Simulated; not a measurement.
**BF (singlet): inputs that go wrong at distance B1–F2 = 2.018 Å**

3 inputs are run for BF (singlet) as typed; the log has to tell whether the result can be used and what must change.

Method: the settings change from run to run; program: unnamed code, Gaussian basis.

32 further runs of the same task are left out: 12 for a known fault of the program, 18 that didn't finish, 2 set aside as unsound or not needed. Runs told in other sessions of the task aren't counted.

**1. The geometry**

The geometry derives from a PBE0/def2-TZVP stationary point (not a proven minimum). One bond is set to the value named and the two fragments are kept rigid.

2 atoms, charge 0, spin multiplicity 1.

Atoms are counted from 1 here; the program's logs count them from 0.

No contacts short enough for the rule that draws bonds.

**2. Attempt 1**

Contents of in.yaml:

```yaml
crystal:
  periodic: [false, false, false]
  atoms:
    - {symbol: B, position_ang: [0.000000, 0.000000, 0.000000]}
    - {symbol: F, position_ang: [0.000000, 0.000000, 2.018000]}
basis:
  gaussian: {orbitals: "6-31G*"}
correlation: {active_space: {window: {electrons: 2, orbitals: 2}}}
magnetization: {spin_polarized: true, initial_magnetization: 0}
```

Command:

```bash
$ dft run in.yaml --threads 1 --pin off --events-out ev --progress --plain --max-ram 2393MiB
```

Log:

```text
Error: invalid value for `correlation.active_space`: it starts from restricted Hartree–Fock orbitals; set hamiltonian.xc: hf without magnetization.spin_polarized
```

It took 0.03 s on 1 thread of Arm Neoverse V1, shared host.

**Diagnosis.** The run was refused. An active space is asked on unrestricted orbitals. Fix: drop spin_polarized: true.

**3. Attempt 2**

Contents of in.yaml:

```yaml
crystal:
  periodic: [false, false, false]
  atoms:
    - {symbol: B, position_ang: [0.000000, 0.000000, 0.000000]}
    - {symbol: F, position_ang: [0.000000, 0.000000, 2.018000]}
basis:
  gaussian: {orbitals: def2-SVP}
correlation: {method: fic_mrcisd_q, electrons: valence, active_space: {window: {electrons: 2, orbitals: 2}, places: [1, 2]}}
scf: {lower_state_search: off}
```

Launched as before.

Log:

```text
Error: invalid value for `correlation.active_space`: name one of window, places and ras
```

Wall time 0.03 s (1 thread of Arm Neoverse V1, shared host).

What is wrong: The run was refused. The active space is defined twice. To mend it, keep one definition.

**4. Attempt 3**

Contents of in.yaml:

```yaml
crystal:
  periodic: [false, false, false]
  atoms:
    - {symbol: B, position_ang: [0.000000, 0.000000, 0.000000]}
    - {symbol: F, position_ang: [0.000000, 0.000000, 2.018000]}
basis:
  gaussian: {orbitals: 6-31G}
magnetization: {spin_polarized: false}
correlation: {method: fic_mrcisd_q, electrons: outside_noble_gas}
scf: {lower_state_search: off}
output: {forces: true}
```

Same command.

Log:

```text
Error: this correlation method needs an active space: name one as the reference
```

Wall time 0.03 s (1 thread of Arm Neoverse V1, shared host).

Diagnosis: The run was refused. This method needs an active space and has none. Cure: add an active_space block.

**5. How the runs ended**

```tsv
attempt	level	ended	cause	time
1	CASSCF(2,2)/6-31G*	refused	an active space is asked on unrestricted orbitals	0.03 s
2	MRCISD+Q(2,2)/def2-SVP	refused	the active space is defined twice	0.03 s
3	'fic_mrcisd_q'/6-31G	refused	this method needs an active space and has none	0.03 s
```

3 refused.
